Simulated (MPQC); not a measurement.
**MP2/6-311+G(d,p) run of C3H2O (propiolaldehyde)**

What is the energy change on altering one bond length of C3H2O (propiolaldehyde) at MP2/6-311+G**? 

Program for the calculation: MPQC 2.3.1.

**1. Starting point**

C3H2O has 6 atoms, charge 0, and is taken as a singlet. SMILES: `C#CC=O`. The shape is that of a PBE0-D4/def2-TZVP optimisation.

Bond lengths: C1–C2 1.202 Å, C2–C3 1.444 Å, C3–O4 1.202 Å, C1–H5 1.066 Å, C3–H6 1.106 Å. Angles: C1–C2–C3 177.4°, C2–C3–O4 123.9°, C2–C1–H5 178.9°, C2–C3–H6 114.4°, O4–C3–H6 121.7°.

**2. The energy at MP2/6-311+G(d,p)**

run.in reads:

```
% C3H2O
molecule<Molecule>: (
  symmetry = c1
  unit = angstrom
  { atoms geometry } = {
    C  [ -0.362100     1.068300    -1.031800 ]
    C  [ -0.096200     0.205600    -0.238600 ]
    C  [ 0.272800    -0.794900     0.734400 ]
    O  [ -0.319100    -1.829900     0.889400 ]
    H  [ -0.613300     1.822400    -1.741500 ]
    H  [ 1.160000    -0.535700     1.342000 ]
  }
)
basis<GaussianBasisSet>: (
  name = "6-311+G**"
  molecule = $:molecule
  basisdir = "."
  puream = yes
)
mpqc: (
  checkpoint = no
  savestate = no
  restart = no
  do_energy = yes
  do_gradient = no
  optimize = no
  mole<MBPT2>: (
    molecule = $:molecule
    basis = $:basis
    memory = 1000000000
    method = mp
    nfzc = 4
    reference<CLHF>: (
      molecule = $:molecule
      basis = $:basis
      total_charge = 0
      memory = 1000000000
      print_evals = yes
      maxiter = 120
      value_accuracy = 1e-08
      guess_wavefunction<CLHF>: (
        molecule = $:molecule
        total_charge = 0
        memory = 1000000000
        value_accuracy = 1e-3
        basis<GaussianBasisSet>: (
          name = "STO-2G"
          molecule = $:molecule
        )
      )
    )
  )
)
```

The basis set 6-311+G** is read from a file made from the Basis Set Exchange's data (not shown).

Launch:

```
$ mpqc run.in > run.out
```

Output (excerpt; [...] marks lines left out):

```text
MPQC: Massively Parallel Quantum Chemistry
[...]
      CLSCF::init: total charge = 0
[...]
      nbasis = 22
[...]
      iter     2 energy = -181.4840124015 delta = 9.55672e-02
[...]
  iter    20 energy = -189.5923607991 delta = 1.69927e-08
[...]
Value of the MolecularEnergy: -190.1850443304
[...]
          symmetry = c1
[...]
```

It took 71 s on 1 thread of Arm Neoverse N1, shared host; peak memory 0.51 GiB.

**3. The distorted shape**

mol.in reads:

```
% C3H2O
molecule<Molecule>: (
   symmetry = c1
   unit = angstrom
   { atoms geometry } = {
      C  [ 0.348168       2.310279      -1.217797 ]
      C  [ 0.614068       1.447579      -0.424597 ]
      C  [ 0.983068       0.447079       0.548403 ]
      O  [ -0.319100      -1.829900       0.889400 ]
      H  [ 0.096968       3.064379      -1.927497 ]
      H  [ 1.870268       0.706279       1.156003 ]
   }
)
basis<GaussianBasisSet>: (
   name = "6-311+G**"
   molecule = $:molecule
   basisdir = "."
   puream = yes
)
mpqc: (
   checkpoint = no
   savestate = no
   restart = no
   do_energy = yes
   do_gradient = no
   optimize = no
   mole<MBPT2>: (
      molecule = $:molecule
      basis = $:basis
      memory = 1000000000
      method = mp
      nfzc = 4
      reference<CLHF>: (
         molecule = $:molecule
         basis = $:basis
         total_charge = 0
         memory = 1000000000
         print_evals = yes
         maxiter = 120
         value_accuracy = 1e-08
         guess_wavefunction<CLHF>: (
            molecule = $:molecule
            total_charge = 0
            memory = 1000000000
            value_accuracy = 1e-3
            basis<GaussianBasisSet>: (
               name = "3-21G"
               molecule = $:molecule
            )
         )
      )
   )
)
```

The basis set 6-311+G** is read from a file made from the Basis Set Exchange's data (not shown).

Launch:

```
$ mpqc mol.in > mol.out
```

Output (excerpt; [...] marks lines left out):

```text
MPQC: Massively Parallel Quantum Chemistry
[...]
      CLSCF::init: total charge = 0
[...]
      nbasis = 40
[...]
      iter     1 energy = -184.3682612756 delta = 1.71805e-01
[...]
  iter    42 energy = -189.1659605095 delta = 1.31516e-07
[...]
Value of the MolecularEnergy: -189.6907635212
[...]
          symmetry = c1
[...]
```

Run time: 1.9 min. Hardware: 1 thread of Arm Neoverse N1, shared host; peak memory 0.51 GiB.

**4. Summary of results**

At MP2/6-311+G**, 4 core orbitals frozen:

| quantity | value |
| --- | --- |
| first shape: total energy | -190.18504 Eh |
| first shape: HOMO energy (Hartree–Fock orbitals) | -11.68 eV |
| first shape: LUMO energy (Hartree–Fock orbitals) | 1.60 eV |
| first shape: HOMO–LUMO gap (Hartree–Fock orbitals) | 13.27 eV |
| first shape: correlation energy (4 core orbitals frozen) | -592.7 mEh |
| distorted shape: total energy | -189.69076 Eh |
| distorted shape: HOMO energy (Hartree–Fock orbitals) | -8.23 eV |
| distorted shape: LUMO energy (Hartree–Fock orbitals) | -1.06 eV |
| distorted shape: HOMO–LUMO gap (Hartree–Fock orbitals) | 7.17 eV |
| distorted shape: correlation energy (4 core orbitals frozen) | -524.8 mEh |
| energy change with the C3–O4 bond stretched from 1.202 to 2.645 Å | 13.450 eV |

**Reading.** One bond (distorted shape) is far stretched, which a spin-restricted single reference describes badly; perturbation theory on it can break down and give far too much correlation. With the C3–O4 bond stretched from 1.202 to 2.645 Å the energy rises by 13.45 eV (1298 kJ/mol). The first shape isn't relaxed at this level, so the change isn't measured from a minimum. A restricted reference can't describe the breaking bond well at this length.
